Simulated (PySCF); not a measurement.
**Changing the system itself: PF (triplet)**

Aim: change spin, charge, geometry, field or solvent of PF (triplet), one at a time, and compare with the base run.

Program: PySCF 2.14.0. Level of theory: each script names its method and basis. These are calculated values, not measurements.

1 further run of the same task is left out (it didn't finish).

### 1 The system as given

PF (triplet): 2 atoms, charge 0, spin multiplicity 3.

Bond lengths: P1–F2 1.680 Å.

### 2 The run that the others are compared with

Input file input.py:

```python
from pyscf import gto, scf

mol = gto.M(
    atom='P 0 0 0; F 0 0 1.68',
    basis='cc-pvdz',
    charge=0,
    spin=2,
    verbose=4,
)
mf = scf.UHF(mol)
mf.kernel()
mf.dip_moment()
print('orbital energies (hartree):', [e[max(0, n-3):n+3].round(4) for e, n in zip(mf.mo_energy, mol.nelec)])
```

The run is started by

```sh
OMP_NUM_THREADS=1 python input.py
```

Its log is not repeated here.

It gives: E(SCF) = -440.162837 Eh, 11 cycles, ⟨S²⟩ = 2.027, μ = 1.92 D.

The bond length is a typed value, not an optimised one. The triplet is typed in the script; nothing here shows that it is the ground state.

### 3 Bond 1.882 Å

Edit 1 changes bond length: 1.68 Å → 1.882 Å.

Edit input.py of step 2 so:

```diff
@@ -3,3 +3,3 @@
 mol = gto.M(
-    atom='P 0 0 0; F 0 0 1.68',
+    atom='P 0 0 0; F 0 0 1.882',
     basis='cc-pvdz',
```

The run is started by

```sh
OMP_NUM_THREADS=1 python input.py
```

Output:

```text
PySCF version 2.14.0

[INPUT] verbose = 4
[INPUT] num. atoms = 2
[INPUT] num. electrons = 24
[INPUT] charge = 0
[INPUT] spin (= nelec alpha-beta = 2S) = 2
[INPUT] symmetry False subgroup None
[INPUT] Mole.unit = angstrom
[INPUT] Symbol           X                Y                Z      unit          X                Y                Z       unit  Magmom
[INPUT]  1 P      0.000000000000   0.000000000000   0.000000000000 AA    0.000000000000   0.000000000000   0.000000000000 Bohr   0.0
[INPUT]  2 F      0.000000000000   0.000000000000   1.882000000000 AA    0.000000000000   0.000000000000   3.556464566431 Bohr   0.0

nuclear repulsion = 37.9590454166844
number of shells = 10
number of NR pGTOs = 67
number of NR cGTOs = 32
basis = cc-pvdz
ecp = {}

******** <class 'pyscf.scf.uhf.UHF'> ********
method = UHF
initial guess = minao
damping factor = 0
level_shift factor = 0
DIIS = <class 'pyscf.scf.diis.CDIIS'>
diis_start_cycle = 1
diis_space = 8
diis_damp = 0
SCF conv_tol = 1e-09
SCF conv_tol_grad = None
SCF max_cycles = 50
direct_scf = True
direct_scf_tol = 1e-13
number electrons alpha = 13  beta = 11
Set gradient conv threshold to 3.16228e-05
init E= -439.673959913279
[... the frontier-level lines of each cycle are left out ...]

cycle= 1 E= -440.058323090262  delta_E= -0.384  |g|= 0.393  |ddm|= 0.93
cycle= 2 E= -440.102281660245  delta_E= -0.044  |g|= 0.315  |ddm|= 0.476
cycle= 3 E= -440.136055459367  delta_E= -0.0338  |g|= 0.0326  |ddm|= 0.166
cycle= 4 E= -440.137544690926  delta_E= -0.00149  |g|= 0.0135  |ddm|= 0.0494
cycle= 5 E= -440.13795476495  delta_E= -0.00041  |g|= 0.00624  |ddm|= 0.0278
cycle= 6 E= -440.138075218354  delta_E= -0.00012  |g|= 0.00205  |ddm|= 0.018
cycle= 7 E= -440.138087405385  delta_E= -1.22e-05  |g|= 0.0008  |ddm|= 0.00613
cycle= 8 E= -440.13808926699  delta_E= -1.86e-06  |g|= 0.000585  |ddm|= 0.00188
cycle= 9 E= -440.13809081446  delta_E= -1.55e-06  |g|= 0.000386  |ddm|= 0.00203
cycle= 10 E= -440.138091847745  delta_E= -1.03e-06  |g|= 9.4e-05  |ddm|= 0.00304
cycle= 11 E= -440.138091873404  delta_E= -2.57e-08  |g|= 2.61e-05  |ddm|= 0.000438
cycle= 12 E= -440.138091874499  delta_E= -1.09e-09  |g|= 6.75e-06  |ddm|= 5.59e-05
cycle= 13 E= -440.138091874558  delta_E= -5.95e-11  |g|= 2.77e-06  |ddm|= 1.32e-05
Extra cycle  E= -440.138091874565  delta_E= -6.99e-12  |g|= 1.77e-06  |ddm|= 2.98e-06
converged SCF energy = -440.138091874565  <S^2> = 2.0237162  2S+1 = 3.0157693
Dipole moment(X, Y, Z, Debye):  0.00000, -0.00000, -3.09994
orbital energies (hartree): [array([-0.5615, -0.4103, -0.4103,  0.0711,  0.4705,  0.5342]), array([-0.579 , -0.579 , -0.5194,  0.036 ,  0.036 ,  0.1127])]
```

Run time: 0.75 s. Hardware: 1 thread of Arm Neoverse V1, shared host.

Outcome: E(SCF) = -440.138092 Eh (+0.6733 eV from the base), 13 cycles, ⟨S²⟩ = 2.024, μ = 3.10 D.

### 4 Electric field 0.005 a.u.

Edit 2 changes electric field: none → 0.005 a.u.

Edit input.py of step 2 so:

```diff
@@ -10,2 +10,7 @@
 mf = scf.UHF(mol)
+field = 0.005  # electric field along z, atomic units
+h = mf.get_hcore() + field*mol.intor('int1e_r')[2]
+mf.get_hcore = lambda *args: h
+e_nuc = mol.energy_nuc() - field*mol.atom_charges() @ mol.atom_coords()[:, 2]
+mf.energy_nuc = lambda *args: e_nuc
 mf.kernel()
```

The run is started by

```sh
OMP_NUM_THREADS=1 python input.py
```

Output:

```text
[... 11 set-up lines left out, the same as in an earlier log ...]
[INPUT]  2 F      0.000000000000   0.000000000000   1.680000000000 AA    0.000000000000   0.000000000000   3.174739889269 Bohr   0.0
[... 1 set-up line left out, the same as in an earlier log ...]
nuclear repulsion = 42.5231687346429
[... 22 set-up lines left out, the same as in an earlier log ...]
init E= -439.892395617947
[... the frontier-level lines of each cycle are left out ...]

cycle= 1 E= -440.107271007712  delta_E= -0.215  |g|= 0.318  |ddm|= 0.997
cycle= 2 E= -440.142300952652  delta_E= -0.035  |g|= 0.21  |ddm|= 0.366
cycle= 3 E= -440.157528626849  delta_E= -0.0152  |g|= 0.0336  |ddm|= 0.115
cycle= 4 E= -440.158785786846  delta_E= -0.00126  |g|= 0.0133  |ddm|= 0.0439
cycle= 5 E= -440.159174199723  delta_E= -0.000388  |g|= 0.00594  |ddm|= 0.0278
cycle= 6 E= -440.159283122248  delta_E= -0.000109  |g|= 0.00202  |ddm|= 0.0178
cycle= 7 E= -440.159294831574  delta_E= -1.17e-05  |g|= 0.000907  |ddm|= 0.00601
cycle= 8 E= -440.159297003742  delta_E= -2.17e-06  |g|= 0.000434  |ddm|= 0.00251
cycle= 9 E= -440.159297511282  delta_E= -5.08e-07  |g|= 0.000117  |ddm|= 0.00138
cycle= 10 E= -440.159297538649  delta_E= -2.74e-08  |g|= 1.78e-05  |ddm|= 0.000377
cycle= 11 E= -440.159297539054  delta_E= -4.05e-10  |g|= 3.99e-06  |ddm|= 4.41e-05
Extra cycle  E= -440.159297539072  delta_E= -1.78e-11  |g|= 2.02e-06  |ddm|= 4.19e-06
converged SCF energy = -440.159297539072  <S^2> = 2.0269066  2S+1 = 3.0178845
Dipole moment(X, Y, Z, Debye): -0.00000, -0.00000, -1.67875
orbital energies (hartree): [array([-0.6035, -0.3857, -0.3857,  0.1201,  0.4804,  0.5421]), array([-0.6181, -0.6181, -0.5198,  0.0563,  0.0563,  0.1643])]
```

Run time: 0.78 s. Hardware: 1 thread of Arm Neoverse V1, shared host.

Result: E(SCF) = -440.159298 Eh (+0.0963 eV from the base), 11 cycles, ⟨S²⟩ = 2.027, μ = 1.68 D.

### 5 Septet

Edit 3 changes spin (2S): 2 → 6.

Edit input.py of step 2 so:

```diff
@@ -6,3 +6,3 @@
     charge=0,
-    spin=2,
+    spin=6,
     verbose=4,
```

The run is started by

```sh
OMP_NUM_THREADS=1 python input.py
```

Output:

```text
[... 6 set-up lines left out, the same as in an earlier log ...]
[INPUT] spin (= nelec alpha-beta = 2S) = 6
[... 27 set-up lines left out, the same as in an earlier log ...]
number electrons alpha = 15  beta = 9
[... 1 set-up line left out, the same as in an earlier log ...]
init E= -439.89182205958
[... the frontier-level lines of each cycle are left out ...]

cycle= 1 E= -439.159900786833  delta_E= 0.732  |g|= 0.454  |ddm|= 9.49

cycle= 2 E= -439.267194693535  delta_E= -0.107  |g|= 0.238  |ddm|= 0.958

cycle= 3 E= -439.288305772062  delta_E= -0.0211  |g|= 0.0523  |ddm|= 0.194

cycle= 4 E= -439.292829481566  delta_E= -0.00452  |g|= 0.019  |ddm|= 0.19

cycle= 5 E= -439.293563380368  delta_E= -0.000734  |g|= 0.00895  |ddm|= 0.146

cycle= 6 E= -439.293727610569  delta_E= -0.000164  |g|= 0.00265  |ddm|= 0.115

cycle= 7 E= -439.293752608749  delta_E= -2.5e-05  |g|= 0.00124  |ddm|= 0.0601

cycle= 8 E= -439.293763375062  delta_E= -1.08e-05  |g|= 0.000724  |ddm|= 0.0465

cycle= 9 E= -439.293768663194  delta_E= -5.29e-06  |g|= 0.000214  |ddm|= 0.0509

cycle= 10 E= -439.293768971848  delta_E= -3.09e-07  |g|= 7.88e-05  |ddm|= 0.0114

cycle= 11 E= -439.293769007765  delta_E= -3.59e-08  |g|= 5.22e-05  |ddm|= 0.00205

cycle= 12 E= -439.293769032658  delta_E= -2.49e-08  |g|= 3.34e-05  |ddm|= 0.0013

cycle= 13 E= -439.293769048452  delta_E= -1.58e-08  |g|= 6.2e-06  |ddm|= 0.00192

cycle= 14 E= -439.293769048771  delta_E= -3.19e-10  |g|= 1.03e-06  |ddm|= 0.000306

Extra cycle  E= -439.293769048773  delta_E= -1.36e-12  |g|= 4.95e-07  |ddm|= 4.67e-06
converged SCF energy = -439.293769048773  <S^2> = 12.005318  2S+1 = 7.0015194
Dipole moment(X, Y, Z, Debye):  0.00000,  0.00000,  0.89743
orbital energies (hartree): [array([-0.4412, -0.3205,  0.1488,  0.4854,  0.4882,  0.4915]), array([-1.6191, -0.8356, -0.8009, -0.0908, -0.0681,  0.1268])]
```

Wall time 0.8 s (1 thread of Arm Neoverse V1, shared host).

Outcome: E(SCF) = -439.293769 Eh (+23.6485 eV from the base), 14 cycles, ⟨S²⟩ = 12.005, μ = 0.90 D (reversed against the base).

This is not the lowest spin state: the same input with spin=2 ends 23.65 eV lower.

### 6 Bond 1.798 Å

Edit 4 changes bond length: 1.68 Å → 1.798 Å.

Edit input.py of step 2 so:

```diff
@@ -3,3 +3,3 @@
 mol = gto.M(
-    atom='P 0 0 0; F 0 0 1.68',
+    atom='P 0 0 0; F 0 0 1.798',
     basis='cc-pvdz',
```

The run is started by

```sh
OMP_NUM_THREADS=1 python input.py
```

Output:

```text
[... 11 set-up lines left out, the same as in an earlier log ...]
[INPUT]  2 F      0.000000000000   0.000000000000   1.798000000000 AA    0.000000000000   0.000000000000   3.397727571968 Bohr   0.0
[... 1 set-up line left out, the same as in an earlier log ...]
nuclear repulsion = 39.7324379723026
[... 22 set-up lines left out, the same as in an earlier log ...]
init E= -439.752215806578
[... the frontier-level lines of each cycle are left out ...]

cycle= 1 E= -440.082919022743  delta_E= -0.331  |g|= 0.365  |ddm|= 0.954
cycle= 2 E= -440.123981964206  delta_E= -0.0411  |g|= 0.271  |ddm|= 0.43
cycle= 3 E= -440.149015847572  delta_E= -0.025  |g|= 0.0324  |ddm|= 0.144
cycle= 4 E= -440.150375267054  delta_E= -0.00136  |g|= 0.0133  |ddm|= 0.0467
cycle= 5 E= -440.150771382347  delta_E= -0.000396  |g|= 0.0061  |ddm|= 0.0276
cycle= 6 E= -440.150889383617  delta_E= -0.000118  |g|= 0.00216  |ddm|= 0.0181
cycle= 7 E= -440.15090388979  delta_E= -1.45e-05  |g|= 0.00107  |ddm|= 0.00649
cycle= 8 E= -440.150907408526  delta_E= -3.52e-06  |g|= 0.000683  |ddm|= 0.00283
cycle= 9 E= -440.150909416253  delta_E= -2.01e-06  |g|= 0.000252  |ddm|= 0.00295
cycle= 10 E= -440.150909648144  delta_E= -2.32e-07  |g|= 3.54e-05  |ddm|= 0.00131
cycle= 11 E= -440.150909649617  delta_E= -1.47e-09  |g|= 8.08e-06  |ddm|= 7.6e-05
cycle= 12 E= -440.150909649698  delta_E= -8.06e-11  |g|= 1.98e-06  |ddm|= 1.41e-05
Extra cycle  E= -440.150909649702  delta_E= -4.55e-12  |g|= 1.17e-06  |ddm|= 2.75e-06
converged SCF energy = -440.150909649702  <S^2> = 2.0253329  2S+1 = 3.0168413
Dipole moment(X, Y, Z, Debye): -0.00000,  0.00000, -2.62243
orbital energies (hartree): [array([-0.5831, -0.4011, -0.4011,  0.0911,  0.4738,  0.5375]), array([-0.5968, -0.5968, -0.522 ,  0.0437,  0.0437,  0.134 ])]
```

Run time: 0.78 s. Hardware: 1 thread of Arm Neoverse V1, shared host.

This run: E(SCF) = -440.150910 Eh (+0.3246 eV from the base), 12 cycles, ⟨S²⟩ = 2.025, μ = 2.62 D.

### 7 Comparison

```
                      run  E(SCF) (hartree)  from base (eV)  cycles  gap, α spin (eV)  SCF dipole (D)
                     base       -440.162837               0      11             13.78            1.92
             bond 1.882 Å       -440.138092         +0.6733      13             13.10            3.10
electric field 0.005 a.u.       -440.159298         +0.0963      11             13.76            1.68
                   septet       -439.293769        +23.6485      14              9.16            0.90
             bond 1.798 Å       -440.150910         +0.3246      12             13.39            2.62
```

Of the runs whose energies can be compared, “septet” moves the SCF energy most (+23.649 eV). The septet solution found lies 23.65 eV above the base triplet at this geometry and level.
